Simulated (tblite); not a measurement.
All values are computed: GFN2-xTB (tblite) harmonic vibrations without scaling, gas phase. The method is semi-empirical: single wavenumbers can be off by several per cent or more. Modes of hydrogen on phosphorus can be 10 to 20 % off. One conformer each. Thermal functions are those of the rigid rotor and harmonic oscillator, without mixing of conformers.

Task: Order these by their ideal-gas entropy at 298.15 K and 1 bar, highest first (J/(mol K)).
A. `Cc1c(C#N)ccc2[n-]nnc12`
B. `C=CCl`
C. `C=CCP(CO)CC#N`
D. `C[C@@H]1PCCC[C@@H]1F`
E. `C=C(CC)CC(=O)[O-]`

Result: C (454.8), A (410.9), E (391.2), D (374.6), B (264.4).

```tsv
SMILES	atoms	mass (u)	symmetry number	modes under 300 cm⁻¹	ZPE (kJ/mol)	S translation (J/(mol K))	S rotation	S vibration	S	Cp
C=CCP(CO)CC#N	19	143.05	1	9	382.8	170.8	126.3	157.8	454.8	176.8
Cc1c(C#N)ccc2[n-]nnc12	17	157.05	1	7	304.2	171.9	126.4	112.6	410.9	158.2
C=C(CC)CC(=O)[O-]	17	113.06	1	6	357.6	167.8	119.4	104.0	391.2	139.9
C[C@@H]1PCCC[C@@H]1F	20	134.07	1	5	440.9	169.9	120.5	84.1	374.6	148.1
C=CCl	6	61.99	1	0	108.5	160.3	94.7	9.4	264.4	54.4
```

Entropies and Cp are for 298.15 K and 1 bar.

Time and hardware: 3 of the runs behind this (GFN2-xTB harmonic vibrations; inputs of 17 to 20 atoms) took 0.61 to 0.81 s of wall time each, on one thread of various Arm Neoverse and Intel Xeon processors. The hosts were shared with other jobs, which can slow a run.
